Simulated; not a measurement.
Several settings on one geometry of C6 (the lowest singlet isomer of a short search) (that of the charge 0 singlet, PBE0-D4/def2-SVP). The program on 2 threads of Arm Neoverse V1 on a shared host; times are rough.

| atom | x (Å) | y (Å) | z (Å) |
| --- | --- | --- | --- |
| C1 | -0.561 | 1.364 | -0.009 |
| C2 | -1.083 | 0.146 | 0.031 |
| C3 | 0.416 | -1.011 | 0.007 |
| C4 | 1.462 | -0.197 | -0.042 |
| C5 | -0.900 | -1.168 | 0.051 |
| C6 | 0.667 | 0.865 | -0.038 |

Totals from different functionals, basis sets or treatments of relativity can't be compared as stabilities.

DK, ANO-RCC and x2c sets are all-electron and run with scalar relativity unless a key says otherwise. HSE06 is defined as in plane-wave codes, on full-range PBE exchange. Correlated methods freeze 6 core orbitals.

(1) Give the basis size and estimate the energy, ⟨S²⟩ and time of these runs.

```json
{"run": "1", "method": "UKS RPBE/x2c-TZVPPall", "charge": "0", "state": "singlet", "further keys": "final_grid: {core_spheres: 8, valence_spheres: 7, degree: 23}; pseudopotentials: {relativity: scalar}; scf: {omitted_lower_state_checks: [starts]}"}
{"run": "2", "method": "RHF, ccsd/def2-TZVP", "charge": "0", "state": "singlet", "further keys": "point_charges: [{charge: 0.50, position_ang: [5.399, 0.107, 0.833]}]; pseudopotentials: {relativity: none}; electrons: outside_noble_gas"}
{"run": "3", "method": "RKS rPW86-PBE-D3(BJ)-ATM/6-31G", "charge": "0", "state": "singlet", "further keys": "scf: {omitted_lower_state_checks: [starts]}"}
{"run": "4", "method": "RKS HSE06, rpa/aug-cc-pVDZ", "charge": "0", "state": "singlet", "further keys": "electrons: outside_noble_gas; scf: {lower_state_search: off}"}
```

Results:

(1) 
```tsv
run	functions	energy (Eh)	⟨S²⟩	wall time
1	186	-228.4732	0.00	2.6 s
2	186	-227.7611	–	33 s
3	54	-228.7028	–	1.4 s
4	138	-227.8475	–	3.7 s
```

At RHF, ccsd/def2-TZVP T1 of the charge 0 singlet is large (up to 0.034), so the single-reference result is doubtful. At RHF, ccsd/def2-TZVP the restricted singlet (for correlated methods, its reference) is unstable: a solution with broken spin symmetry lies lower.
